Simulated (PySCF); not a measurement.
Lewis adducts of Ga(H)3. All species are isolated molecules in the gas phase. One relaxed conformer stands for each flexible species; it need not be the lowest. Strings in code marks are SMILES.

Level of theory: PySCF 2.14.0 with PBE-D3(BJ)/def2-TZVP // PBE0-D3(BJ)/def2-SVP. Excitations are Tamm–Dancoff values on a coarser integration grid. The basis has no diffuse functions, so Rydberg states are missing or too high.

| species | S1 oscillator strength | S1 excitation (TDA) (eV) |
|---|---|---|
| adduct with NH3 ([Ga(H)3(NH3)]) | 0.003 | 5.19 |
| free base NH3 (`N`) | – | – |
| adduct with H2O ([Ga(H)3(H2O)]) | 0.001 | 5.01 |
| free base H2O (`O`) | – | – |
| adduct with N(CH3)3 | 0.015 | 5.89 |
| free base N(CH3)3 | 0.043 | 5.18 |
| free base O(CH3)2 (`COC`) | 0.058 | 6.48 |
| adduct with pyridine ([Ga(H)3(pyridine)]) | 0.046 | 3.26 |
| adduct with NCH ([Ga(H)3(NCH)]) | 0.000 | 4.16 |
| free base NCH | 0.000 | 8.07 |
| adduct with CH3CN | 0.000 | 4.52 |
| free base H2S (`S`) | – | – |
